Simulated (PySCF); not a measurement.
Gas-phase reaction: 2 C4H10 (n-butane) = 2 C2H6 + C4H8 (1-butene)

Computed with PySCF and rigid-rotor harmonic-oscillator thermochemistry at 1 bar. Table values come from the NASA 1993 polynomials. † marks an energy on the PBE0/def2-TZVP geometry and frequencies. MP2 and CCSD(T) freeze the core. All species are closed-shell singlets. MP2 isn't extrapolated to the basis-set limit. CCSD(T) isn't extrapolated to the basis-set limit.

CCSD(T)/def2-SVP† gives ΔH°(298 K) = 94.1 kJ.

Problem. What does MP2/def2-SVP† give, and where does the table lie?

Solution. MP2/def2-SVP†: 103.8 kJ. Table: 83.3 kJ.
